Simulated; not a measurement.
**What a trial cell of Tl2Pt relaxes into**

All numbers below come from DFT PBE, scalar-relativistic, plane waves, PAW. Cutoff 420 eV, Γ-centred k mesh, Gaussian smearing, no spin polarisation in the final step.

The start puts Tl2Pt on the sites of a reported TmZn2 cell (Imma, No. 74), with Pt in place of Tm, Tl in place of Zn, at a guessed volume.

```xyz
6
Lattice="-2.3337 3.6582 3.9994 2.3337 -3.6582 3.9994 2.3337 3.6582 -3.9994" Properties=species:S:1:pos:R:3 pbc="T T T"
Tl    0.0000    0.2780    1.3358
Tl    0.0000    3.3802    1.3358
Tl    2.3337    3.3802    2.6636
Tl    2.3337    0.2780    2.6636
Pt    0.0000    1.8291    4.4793
Pt    2.3337    1.8291   -0.4799
```

Steps on the 4×4×4 mesh (6 atoms). 12 of 21 steps are shown, and the free energy counts from the last. Trial steps that were taken back and renewals of the plane-wave basis can be among the rows.

| step | ΔF (meV/atom) | V (Å³/atom) | P (GPa) | largest force component (eV/Å) |
| --- | --- | --- | --- | --- |
| 1 | 495.0 | 22.76 | 9.31 | 0.471 |
| 3 | 228.4 | 25.11 | 0.29 | 0.393 |
| 5 | 107.9 | 24.44 | -0.16 | 0.187 |
| 6 | 104.8 | 23.95 | 0.63 | 0.461 |
| 8 | 84.9 | 23.82 | -0.04 | 0.090 |
| 10 | 99.5 | 24.60 | -3.11 | 0.243 |
| 12 | 67.7 | 24.34 | -1.62 | 0.152 |
| 14 | 60.0 | 23.91 | -0.07 | 0.005 |
| 16 | 18.1 | 24.31 | 1.22 | 0.105 |
| 17 | 7.6 | 25.18 | 0.29 | 0.058 |
| 19 | 6.5 | 26.14 | 0.40 | 0.046 |
| 21 | 0.0 | 25.92 | -0.10 | 0.027 |

A final relaxation ran on a 10×10×14 mesh. The relaxed crystal, Cmmm (No. 65):

```cif
data_structure
_symmetry_space_group_name_H-M 'Cmmm'
_symmetry_Int_Tables_number 65
_cell_length_a 6.4561
_cell_length_b 7.6008
_cell_length_c 3.1409
_cell_angle_alpha 90.000
_cell_angle_beta 90.000
_cell_angle_gamma 90.000
_cell_volume 154.13
loop_
_atom_site_label
_atom_site_type_symbol
_atom_site_symmetry_multiplicity
_atom_site_Wyckoff_symbol
_atom_site_fract_x
_atom_site_fract_y
_atom_site_fract_z
_atom_site_occupancy
Tl1 Tl 4 i 0.50000 0.30673 0.00000 1
Pt1 Pt 2 c 0.50000 0.00000 0.50000 1
```

```
Volume per atom          : 25.69 Å³
Density                  : 13.01 g/cm³
Energy over the elements : 0.23 eV/atom
Gap on the 10×10×14 mesh : 0 eV (a metal)
```

Formation energies are uncorrected and refer to the elements' standard structures at the same level.

The final run used a 10×10×14 mesh on its 3-atom cell and 0.10 eV smearing. For metals, differences of a few meV/atom aren't resolved. Spin–orbit coupling is left out.

Symmetry constrained the relaxation, so the result can be a saddle point.

Cost: 3 runs of about 5.7 core-minutes in all, on Arm Neoverse V1 (shared hosts).